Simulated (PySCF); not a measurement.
PySCF input for water cation (H₂O), SMILES O (connectivity only; charge and spin as stated), charge +1, multiplicity 2, PBE0/def2-TZVPD. The structure is a stationary point at PBE0-D3(BJ)/def2-TZVPD. The multiplicity is an assumed one; other spin states were not compared.

```python
import numpy as np
from pyscf import gto, scf, dft, lo
from pyscf.data import radii
from pyscf.prop.polarizability import uks as pol

mol = gto.M(
    atom='''
    O     0.00000000    0.00000000   -0.11584339
    H     0.00000000   -0.82043577    0.46337357
    H     0.00000000    0.82043577    0.46337357
    ''',
    basis='def2-TZVPD',
    charge=1,
    spin=1,
    max_memory=1600,
    verbose=4,
)
mf = dft.UKS(mol, xc='pbe0').density_fit(auxbasis='def2-universal-jkfit')
mf.grids.level = 3
mf.conv_tol = 1e-10
mf.max_cycle = 100
mf.kernel()
fine, coarse = mf.grids, dft.Grids(mol).set(level=1).build(with_non0tab=True)
for _ in range(3):  # follow internal instabilities
    mf.grids = coarse
    mo, _, stable, _ = mf.stability(return_status=True, nroots=4)
    mf.grids = fine
    if stable:
        break
    mf.kernel(mf.make_rdm1(mo, mf.mo_occ))
mf.analyze()

# [left out here: the lines that compute and print the populations, bond orders and multipoles]
```

Output:

```
PySCF version 2.14.0

[INPUT] verbose = 4
[INPUT] num. atoms = 3
[INPUT] num. electrons = 9
[INPUT] charge = 1
[INPUT] spin (= nelec alpha-beta = 2S) = 1
[INPUT] symmetry False subgroup None
[INPUT] Mole.unit = angstrom
[INPUT] Symbol           X                Y                Z      unit          X                Y                Z       unit  Magmom
[INPUT]  1 O      0.000000000000   0.000000000000  -0.115843390000 AA    0.000000000000   0.000000000000  -0.218912280441 Bohr   0.0
[INPUT]  2 H      0.000000000000  -0.820435770000   0.463373570000 AA    0.000000000000  -1.550398908097   0.875649140662 Bohr   0.0
[INPUT]  3 H      0.000000000000   0.820435770000   0.463373570000 AA    0.000000000000   1.550398908097   0.875649140662 Bohr   0.0

nuclear repulsion = 8.75312894870955
number of shells = 24
number of NR pGTOs = 77
number of NR cGTOs = 58
basis = def2-TZVPD
ecp = {}


[settings echo left out]
init E= -76.2406837363886
  alpha nocc = 5  HOMO = -0.422397635765201  LUMO = -0.0275579952737814
  beta  nocc = 4  HOMO = -0.494206568231881  LUMO = -0.422397635765201

WARN: HOMO -0.422397635765201 >= LUMO -0.422397635765201

cycle= 1 E= -75.900022852516  delta_E= 0.341  |g|= 0.206  |ddm|= 0.692
  alpha nocc = 5  HOMO = -0.909078569093911  LUMO = -0.301259636866753
  beta  nocc = 4  HOMO = -0.878381757936445  LUMO = -0.639634610483142
  HOMO = -0.878381757936  LUMO = -0.639634610483  gap/eV = 6.49664
cycle= 2 E= -75.918151800977  delta_E= -0.0181  |g|= 0.11  |ddm|= 0.159
  alpha nocc = 5  HOMO = -0.858363913672643  LUMO = -0.275758145477042
  beta  nocc = 4  HOMO = -0.82897292072952  LUMO = -0.576036165107439
  HOMO = -0.82897292073  LUMO = -0.576036165107  gap/eV = 6.88276
cycle= 3 E= -75.921350205364  delta_E= -0.0032  |g|= 0.0433  |ddm|= 0.0601
  alpha nocc = 5  HOMO = -0.869997766866234  LUMO = -0.274394368816729
  beta  nocc = 4  HOMO = -0.840626937053685  LUMO = -0.583704112832301
  HOMO = -0.840626937054  LUMO = -0.583704112832  gap/eV = 6.99123
cycle= 4 E= -75.9219780563822  delta_E= -0.000628  |g|= 0.00849  |ddm|= 0.0213
  alpha nocc = 5  HOMO = -0.867021095412999  LUMO = -0.274144038747295
  beta  nocc = 4  HOMO = -0.837137385876623  LUMO = -0.580071533766606
  HOMO = -0.837137385877  LUMO = -0.580071533767  gap/eV = 6.99512
cycle= 5 E= -75.9220080626086  delta_E= -3e-05  |g|= 0.00137  |ddm|= 0.0046
  alpha nocc = 5  HOMO = -0.867564969380089  LUMO = -0.274411007963366
  beta  nocc = 4  HOMO = -0.837374350049274  LUMO = -0.580236543542775
  HOMO = -0.837374350049  LUMO = -0.580236543543  gap/eV = 6.99708
cycle= 6 E= -75.9220099472593  delta_E= -1.88e-06  |g|= 0.000315  |ddm|= 0.00144
  alpha nocc = 5  HOMO = -0.867613435882072  LUMO = -0.274423662707925
  beta  nocc = 4  HOMO = -0.837296336169977  LUMO = -0.580205010976982
  HOMO = -0.83729633617  LUMO = -0.580205010977  gap/eV = 6.99581
cycle= 7 E= -75.9220100877714  delta_E= -1.41e-07  |g|= 3.84e-05  |ddm|= 0.000482
  alpha nocc = 5  HOMO = -0.867607604650871  LUMO = -0.274424263444111
  beta  nocc = 4  HOMO = -0.837278483463841  LUMO = -0.58019431314041
  HOMO = -0.837278483464  LUMO = -0.58019431314  gap/eV = 6.99562
cycle= 8 E= -75.9220100893117  delta_E= -1.54e-09  |g|= 3.83e-06  |ddm|= 5.35e-05
  alpha nocc = 5  HOMO = -0.867609023841101  LUMO = -0.274424605893529
  beta  nocc = 4  HOMO = -0.837279610980715  LUMO = -0.580195422738456
  HOMO = -0.837279610981  LUMO = -0.580195422738  gap/eV = 6.99562
cycle= 9 E= -75.9220100893221  delta_E= -1.04e-11  |g|= 4.69e-07  |ddm|= 4.31e-06
  alpha nocc = 5  HOMO = -0.867608776791979  LUMO = -0.274424573359795
  beta  nocc = 4  HOMO = -0.83727939283763  LUMO = -0.580195184342493
  HOMO = -0.837279392838  LUMO = -0.580195184342  gap/eV = 6.99562
Extra cycle  E= -75.9220100893224  delta_E= -3.13e-13  |g|= 4.07e-07  |ddm|= 4.1e-07
converged SCF energy = -75.9220100893224  <S^2> = 0.75316372  2S+1 = 2.0031612
tot grids = 10128
uhf_internal: lowest eigs of H = [0.14306765 0.44387308 0.82784282 0.91678619]
<class 'pyscf.df.df_jk.DFUKS'> wavefunction is stable in the internal stability analysis
**** SCF Summaries ****
Total Energy =                         -75.922010089322384
Nuclear Repulsion Energy =               8.753128948709552
One-electron Energy =                 -117.483654454348624
Two-electron Energy =                   32.808515416316681
Two-electron Coulomb Energy =           41.685574166216981
DFT Exchange-Correlation Energy =       -8.877058749900296
HOMO-LUMO gap [eV] =                     6.995617637007324
**** MO energy ****
                             alpha | beta                alpha | beta
MO #1   energy= -19.760934744891   | -19.7317602299829  occ= 1 | 1
MO #2   energy= -1.53644972861938  | -1.45520108136707  occ= 1 | 1
MO #3   energy= -1.00430710860695  | -0.982472106431004 occ= 1 | 1
MO #4   energy= -0.890822498982569 | -0.83727939283763  occ= 1 | 1
MO #5   energy= -0.867608776791979 | -0.580195184342493 occ= 1 | 0
MO #6   energy= -0.285745648358386 | -0.274424573359795 occ= 0 | 0
[...]
MO #28  energy= 0.647847965423828  | 0.66938313731967   occ= 0 | 0
MO #29  energy= 1.09227828887101   | 1.1219026889051    occ= 0 | 0
MO #30  energy= 1.1713989643495    | 1.20965395650922   occ= 0 | 0
MO #31  energy= 1.21491185276556   | 1.21944692351965   occ= 0 | 0
MO #32  energy= 1.30175388510933   | 1.31534239086925   occ= 0 | 0
MO #33  energy= 1.31300832899182   | 1.37405977795679   occ= 0 | 0
MO #34  energy= 1.42698917008904   | 1.42496271955058   occ= 0 | 0
MO #35  energy= 1.62519945955319   | 1.66017411469354   occ= 0 | 0
MO #36  energy= 1.72050276291796   | 1.75775434454035   occ= 0 | 0
MO #37  energy= 1.90299931247421   | 1.90871374020156   occ= 0 | 0
MO #38  energy= 2.143948835551     | 2.15194051749183   occ= 0 | 0
MO #39  energy= 2.19518854287311   | 2.19965426569836   occ= 0 | 0
MO #40  energy= 2.29650952986088   | 2.31134584493666   occ= 0 | 0
MO #41  energy= 2.30130646464974   | 2.32268956095882   occ= 0 | 0
MO #42  energy= 2.31670988870201   | 2.41847003306355   occ= 0 | 0
MO #43  energy= 2.62981127533692   | 2.66308657758321   occ= 0 | 0
MO #44  energy= 3.26002004620143   | 3.2896293013123    occ= 0 | 0
MO #45  energy= 3.48187070303049   | 3.52645453458364   occ= 0 | 0
MO #46  energy= 4.61008592848489   | 4.66899299081581   occ= 0 | 0
MO #47  energy= 4.69226542138907   | 4.76270597965674   occ= 0 | 0
MO #48  energy= 4.85985375454018   | 4.95464525472345   occ= 0 | 0
MO #49  energy= 4.91559057534436   | 4.96931600263154   occ= 0 | 0
MO #50  energy= 5.03448609489573   | 5.05025537904393   occ= 0 | 0
MO #51  energy= 5.39525672737297   | 5.43519238234563   occ= 0 | 0
MO #52  energy= 5.67684761886226   | 5.77086238861209   occ= 0 | 0
MO #53  energy= 5.90458123846506   | 6.0075495948964    occ= 0 | 0
MO #54  energy= 5.97259561742961   | 6.05011823186485   occ= 0 | 0
MO #55  energy= 5.99825492338738   | 6.07558025637046   occ= 0 | 0
MO #56  energy= 6.43514275552578   | 6.47273807234446   occ= 0 | 0
MO #57  energy= 6.53419802294147   | 6.55803656470933   occ= 0 | 0
MO #58  energy= 43.218133056038    | 43.2458443168142   occ= 0 | 0

To work with the spin densities directly, `use mulliken_meta_spin()` only printing them here.

 ** Mulliken spin pop alpha/beta on meta-lowdin orthogonal AOs **
 ** Mulliken Spin Density (per AO)  **
spin_pop of  0 O 1s       -0.00001
spin_pop of  0 O 2s        0.02143
spin_pop of  0 O 3s       -0.00006
spin_pop of  0 O 4s       -0.00014
spin_pop of  0 O 5s       -0.00004
spin_pop of  0 O 6s        0.00000
spin_pop of  0 O 2px       0.99239
spin_pop of  0 O 2py       0.02217
spin_pop of  0 O 2pz       0.00643
spin_pop of  0 O 3px       0.00304
spin_pop of  0 O 3py       0.00007
spin_pop of  0 O 3pz       0.00053
spin_pop of  0 O 4px       0.00004
spin_pop of  0 O 4py      -0.00004
spin_pop of  0 O 4pz      -0.00004
spin_pop of  0 O 5px       0.00000
spin_pop of  0 O 5py       0.00001
spin_pop of  0 O 5pz      -0.00002
spin_pop of  0 O 3dxy      0.00000
spin_pop of  0 O 3dyz      0.00039
spin_pop of  0 O 3dz^2     0.00051
spin_pop of  0 O 3dxz      0.00175
spin_pop of  0 O 3dx2-y2   -0.00106
spin_pop of  0 O 4dxy      0.00000
spin_pop of  0 O 4dyz      0.00007
spin_pop of  0 O 4dz^2     0.00000
spin_pop of  0 O 4dxz      0.00033
spin_pop of  0 O 4dx2-y2    0.00007
spin_pop of  0 O 5dxy     -0.00000
spin_pop of  0 O 5dyz     -0.00005
spin_pop of  0 O 5dz^2     0.00000
spin_pop of  0 O 5dxz      0.00006
spin_pop of  0 O 5dx2-y2   -0.00004
spin_pop of  0 O 4f-3     -0.00015
spin_pop of  0 O 4f-2      0.00000
spin_pop of  0 O 4f-1     -0.00001
spin_pop of  0 O 4f+0      0.00007
spin_pop of  0 O 4f+1      0.00001
spin_pop of  0 O 4f+2     -0.00018
spin_pop of  0 O 4f+3      0.00000
spin_pop of  1 H 1s       -0.02436
spin_pop of  1 H 2s       -0.00053
spin_pop of  1 H 3s       -0.00008
spin_pop of  1 H 2px       0.00000
spin_pop of  1 H 2py       0.00002
spin_pop of  1 H 2pz      -0.00009
spin_pop of  1 H 3px       0.00119
spin_pop of  1 H 3py      -0.00005
spin_pop of  1 H 3pz       0.00012
spin_pop of  2 H 1s       -0.02436
spin_pop of  2 H 2s       -0.00053
spin_pop of  2 H 3s       -0.00008
spin_pop of  2 H 2px       0.00000
spin_pop of  2 H 2py       0.00002
spin_pop of  2 H 2pz      -0.00009
spin_pop of  2 H 3px       0.00119
spin_pop of  2 H 3py      -0.00005
spin_pop of  2 H 3pz       0.00012
 ** Mulliken Spin Density (per atom)  **
spin density of  0 O =      1.04754
spin density of  1 H =     -0.02377
spin density of  2 H =     -0.02377
 ** Mulliken pop alpha/beta on meta-lowdin orthogonal AOs **
 ** Mulliken pop       alpha | beta **
pop of  0 O 1s        0.99997 | 0.99998
pop of  0 O 2s        0.85987 | 0.83844
pop of  0 O 3s        0.00072 | 0.00078
pop of  0 O 4s        0.00049 | 0.00064
pop of  0 O 5s        0.00006 | 0.00010
pop of  0 O 6s        0.00000 | 0.00000
pop of  0 O 2px       0.99239 | 0.00000
pop of  0 O 2py       0.73610 | 0.71394
pop of  0 O 2pz       0.88149 | 0.87506
pop of  0 O 3px       0.00304 | 0.00000
pop of  0 O 3py       0.00608 | 0.00602
pop of  0 O 3pz       0.00157 | 0.00105
pop of  0 O 4px       0.00004 | 0.00000
pop of  0 O 4py       0.00053 | 0.00057
pop of  0 O 4pz       0.00052 | 0.00057
pop of  0 O 5px       0.00000 | 0.00000
pop of  0 O 5py       0.00010 | 0.00009
pop of  0 O 5pz       0.00006 | 0.00007
pop of  0 O 3dxy      0.00000 | 0.00000
pop of  0 O 3dyz      0.00468 | 0.00429
pop of  0 O 3dz^2     0.00233 | 0.00182
pop of  0 O 3dxz      0.00175 | 0.00000
pop of  0 O 3dx2-y2    0.00078 | 0.00184
pop of  0 O 4dxy      0.00000 | 0.00000
pop of  0 O 4dyz      0.00023 | 0.00017
pop of  0 O 4dz^2     0.00044 | 0.00044
pop of  0 O 4dxz      0.00033 | 0.00000
pop of  0 O 4dx2-y2    0.00012 | 0.00005
pop of  0 O 5dxy     -0.00000 | 0.00000
pop of  0 O 5dyz      0.00018 | 0.00022
pop of  0 O 5dz^2     0.00008 | 0.00008
pop of  0 O 5dxz      0.00006 | 0.00000
pop of  0 O 5dx2-y2    0.00009 | 0.00013
pop of  0 O 4f-3      0.00005 | 0.00020
pop of  0 O 4f-2      0.00000 | 0.00000
pop of  0 O 4f-1      0.00000 | 0.00001
pop of  0 O 4f+0      0.00012 | 0.00005
pop of  0 O 4f+1      0.00001 | 0.00000
pop of  0 O 4f+2      0.00026 | 0.00044
pop of  0 O 4f+3      0.00000 | 0.00000
pop of  1 H 1s        0.23950 | 0.26385
pop of  1 H 2s        0.00521 | 0.00574
pop of  1 H 3s        0.00404 | 0.00411
pop of  1 H 2px       0.00000 | 0.00000
pop of  1 H 2py       0.00128 | 0.00126
pop of  1 H 2pz       0.00006 | 0.00015
pop of  1 H 3px       0.00119 | 0.00000
pop of  1 H 3py       0.00074 | 0.00079
pop of  1 H 3pz       0.00071 | 0.00059
pop of  2 H 1s        0.23950 | 0.26385
pop of  2 H 2s        0.00521 | 0.00574
pop of  2 H 3s        0.00404 | 0.00411
pop of  2 H 2px       0.00000 | 0.00000
pop of  2 H 2py       0.00128 | 0.00126
pop of  2 H 2pz       0.00006 | 0.00015
pop of  2 H 3px       0.00119 | 0.00000
pop of  2 H 3py       0.00074 | 0.00079
pop of  2 H 3pz       0.00071 | 0.00059
In total             5.00000 | 4.00000
 [note: PySCF takes these on meta-Lowdin orbitals]
 ** Mulliken atomic charges   ( Nelec_alpha | Nelec_beta ) **
charge of  0O =      0.05840  (     4.49457      3.44703 )
charge of  1H =      0.47080  (     0.25272      0.27648 )
charge of  2H =      0.47080  (     0.25272      0.27648 )

WARN: System has nonzero charge 1; the dipole moment is origin-dependent.
Location of origin: [0. 0. 0.]

Dipole moment(X, Y, Z, Debye): -0.00000,  0.00000,  2.11236
Mulliken charges [0.0258 0.4871 0.4871] spin [ 1.0599 -0.03   -0.03  ]
lowdin charges [0.5504 0.2248 0.2248] spin [0.9804 0.0098 0.0098]
meta_lowdin charges [0.0584 0.4708 0.4708] spin [ 1.0475 -0.0238 -0.0238]
bond order O1-H2: Mayer 0.758, Wiberg (Lowdin) 1.088
bond order O1-H3: Mayer 0.758, Wiberg (Lowdin) 1.088
dipole / D [-0.      0.      2.1124] traceless quadrupole (Buckingham) / D A [[-1.8027 -0.      0.    ]
 [-0.      2.9985  0.    ]
 [ 0.      0.     -1.1958]]
ESP charges [0.0429 0.4785 0.4785]
Isotropic polarizability 5.26348595506
Polarizability anisotropy 1.86147070592
```

The run converged.
